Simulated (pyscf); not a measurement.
**Four-centre exchange: H₃C–Ga(CH₃)–CH₃ (SMILES [CH3][Ga]([CH3])[CH3]) + H₂S (SMILES S) -> H₃C–Ga(CH₃)–SH (SMILES [CH3][Ga]([CH3])[SH]) + CH₄ (SMILES C)**

Gas phase, singlet surface, charge 0. Bonds broken: Ga1–C2, S14–H15. Bonds formed: Ga1–S14, C2–H15. Structures and frequencies: ωB97X-D3(BJ)/def2-SVP in PySCF.

Transition state (Å):

```xyz
16

Ga    -0.8446     0.5564     0.3437
C      1.3071     0.5892     0.2620
C     -1.4652    -1.2894     0.1001
C     -1.4487     1.9925     1.5345
H      1.8471    -0.1302    -0.3731
H      1.8749     1.5315     0.3150
H      1.3227     0.1701     1.2865
H     -0.8739    -1.8080    -0.6710
H     -2.5229    -1.3107    -0.2067
H     -1.3755    -1.8636     1.0368
H     -2.5265     2.1800     1.4083
H     -1.2712     1.7323     2.5908
H     -0.9117     2.9297     1.3206
S     -0.6766     1.5966    -1.9056
H      0.4621     1.1312    -0.8837
H     -0.6471     0.4222    -2.5653
```

One imaginary mode, 1249i cm⁻¹; descent along it reached the two sides named, in the forms told below.

```csv
bond,change,reactant side (Å),saddle,product side
Ga1–C2,breaks,1.988,2.153,3.2
S14–H15,breaks,1.347,1.599,3.1
Ga1–S14,forms,2.7,2.484,2.218
C2–H15,forms,3.4,1.523,1.101
```

Electronic energies relative to the separated reactants (kJ/mol):

```csv
level,barrier,reaction energy,reverse barrier
ωB97X-D3(BJ)/def2-TZVP,36.9,-134.5,171.4
PBE/def2-TZVP,27.0,-128.1,155.1
r²SCAN/def2-TZVP,22.9,-132.9,155.8
B3LYP-D3(BJ)/def2-TZVP,42.0,-130.4,172.4
PBE0-D3(BJ)/def2-TZVP,26.3,-130.1,156.4
M06-2X/def2-TZVP,39.4,-130.8,170.3
ωB97M-D3(BJ)/def2-TZVP,51.0,-124.5,175.5
HF/def2-TZVP,126.5,-133.5,260.0
```

With ωB97M-D3(BJ)/def2-TZVP energies and thermal terms (ideal gas, 1 atm, RRHO with modes under 100 cm⁻¹ raised to 100, one conformer, R ln 2 for rigid chiral ones), in kJ/mol:

```tsv
T (K)	ΔH‡	ΔG‡	ΔH	ΔG
298	49.3	96.8	-115.1	-108.7
600	50.7	144.6	-116.6	-101.7
900	53.6	190.9	-117.9	-94.0
1200	56.7	236.2	-119.0	-85.9
```

On the reactant side the descent ends in an adduct with a Ga–S contact, 47.0 kJ/mol under the separated species and 83.9 kJ/mol under the saddle at ωB97X-D3(BJ)/def2-TZVP. What is counted as formed (Ga–S) is already present as a longer contact in the reactant adduct; forming that adduct is a step of its own. One saddle was located; it need not be the lowest between these sides. Elements up to Kr have no core potential and no relativistic terms here.
